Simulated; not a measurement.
## Cost against result

Saddle point of C$_{2}$H$_{4}$ClF, closed shell (C₂H₄ClF (CC(F)Cl) → C₂H₃Cl (C=CCl) + HF; bonds formed: F1–H8; bonds broken: F1–C2, C5–H8), PBE0-D4/def2-TZVP structure:

```xyz
8
angstrom
F -1.2239 -0.7213 1.0440
C 0.4211 -0.5218 0.0213
Cl 0.3027 -1.7517 -1.1338
H 0.9835 -0.8026 0.9012
C 0.0777 0.8027 -0.2725
H 0.5696 1.5692 0.3164
H -0.1857 1.0477 -1.2935
H -0.9447 0.3777 0.4170
```

Barriers are electronic and count from the start structure reached by relaxing down the imaginary mode.

Program: an electronic-structure code. Basis: as named in each row. Cores are frozen in the correlated methods. B3LYP uses VWN-RPA correlation. Extrapolation: Hartree–Fock as exp(−7.88 √X), correlation as X^−2.97.

Times are rough, for one single point on 2 threads of a shared host (Arm Neoverse V2).

The estimate by CCSD(T) at an estimated basis limit (MP2 extrapolated from triple and quadruple zeta, plus CCSD(T) − MP2 in triple zeta) is 2.898 eV.

```csv
method,basis,time (s),barrier (eV),method less estimate
HF,STO-3G,under 1,6.828,3.930
PBE-D4,STO-3G,under 1,4.002,1.104
SPW92,def2-SVP,under 1,2.575,-0.324
B3LYP-D4,6-31G,under 1,2.797,-0.101
PBE-D4,def2-SVP,under 1,2.603,-0.295
PBE0-D4,def2-SVP,1,2.964,0.065
SPW92,def2-TZVPP,1,2.378,-0.520
BLYP-D4,def2-TZVPP,2,2.409,-0.489
PBE-D4,def2-TZVPP,2,2.424,-0.474
BHLYP-D4,def2-TZVPP,2,3.098,0.199
PBE0-D4,def2-TZVPP,2,2.796,-0.103
B3LYP-D4,def2-TZVPP,3,2.710,-0.189
CAM-B3LYP-D4,def2-TZVPP,3,2.842,-0.057
CCSD(T),def2-SVP,3,3.173,0.275
wB97M-V,def2-SVP,4,3.008,0.110
r2SCAN-D4,def2-TZVPP,4,2.644,-0.254
r2SCAN0-D4,def2-TZVPP,4,2.910,0.012
B2PLYP,def2-TZVPP,5,2.783,-0.115
PBE-QIDH,def2-TZVPP,5,2.986,0.088
RPA on PBE,def2-TZVPP,5,2.859,-0.039
wB97X-V,def2-TZVPP,7,2.930,0.032
B97M-V,def2-TZVPP,8,2.791,-0.108
wB97M-V,def2-TZVPP,8,2.832,-0.067
MP2,def2-QZVPP,17,2.866,-0.032
CCSD(T),def2-TZVPP,72,2.944,0.046
```

All methods are single points on the PBE0-D4 structures.

T1 diagnostic: at most 0.020.
